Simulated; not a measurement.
C3H3, charge -1, singlet, geometry from GFN2-xTB (a gas-phase anion, which may not be bound at this level).

Input for the program:
Input:
```yaml
crystal:
  periodic: [false, false, false]
  atoms:
    - {symbol: C, position_ang: [0.01518375, -0.05215635, 0.80692694]}
    - {symbol: C, position_ang: [0.00358775, -0.76678282, -0.60757516]}
    - {symbol: C, position_ang: [-0.01975703, 0.56152495, -0.52766124]}
    - {symbol: H, position_ang: [0.93576145, -0.00004142, 1.42844009]}
    - {symbol: H, position_ang: [-0.88424711, -0.03395622, 1.46049464]}
    - {symbol: H, position_ang: [-0.04560120, 1.57848298, -0.91907802]}
basis:
  gaussian:
    orbitals: aug-cc-pVDZ
hamiltonian:
  xc: hf
total_charge: -1
```

### Question
What total energy does HF/aug-cc-pVDZ give?

### Answer
-115.201768 Ha

### Question
Estimate the number of basis functions that HF/aug-cc-pVDZ returns for this input.

### Answer
96

A gas-phase anion may not be bound at this level; its values then depend on the basis.
